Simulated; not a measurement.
How the LO phonon frequency at X of rock-salt SrTe moves with the method

No measured value is used here.

| level (code) | value (cm⁻¹) | cell (Å³/atom) |
|---|---|---|
| LDA | 135 | 34.74 |
| PBE | 119 | 37.91 |
| r²SCAN | [?] | 37.70 |

### Question
Complete the blanks.

### Answer

- r²SCAN, value (cm⁻¹): 125

Each level is taken at its own relaxed cell. Cutoffs differ between the levels. The program's density-functional and Hartree–Fock values are scalar-relativistic unless marked +SOC, with PAW data made under PBE.
